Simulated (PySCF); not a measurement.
## Stationary points of SO2

Computed with PySCF, TPSS, basis S def2-TZVP, O def2-TZVP (no relativity, density fitting).

Relaxations began from a few typed shapes. The search is not exhaustive: other isomers or separated fragments can lie lower, and high-lying points may rest on an excited occupation.

Problem. Order these stationary points by electronic energy, lowest first, in kJ/mol from the lowest minimum.
A. singlet C2v: O–O 1.495 Å, S–O 1.690 Å (×2); O–O–S 63.7° (×2), O–S–O 52.5°
B. singlet C2v: S–O 1.454 Å (×2); O–S–O 118.9°
C. singlet D∞h: S–O 1.479 Å (×2); O–S–O 180.0°

Solution. B (0.0), C (243.5), A (428.3).

Problem. Which of them are minima?

Solution. By energy in kJ/mol, 0.0: minimum; 243.5: saddle point, 2 imaginary modes; 428.3: minimum.

Counting electrons, sulfur keeps 2 of its valence electrons outside its bonds, so the VSEPR class is AX2E1 and the expected shape is bent (C2v), as computed.

Run times: 3 timed runs behind this (inputs of 3 atoms) took 8.2 to 35 s of wall time each, on 2 to 4 threads of AMD EPYC 9R45 (Zen 5) or Arm Neoverse N1 (where recorded). Some hosts were shared with other jobs, which can slow a run.
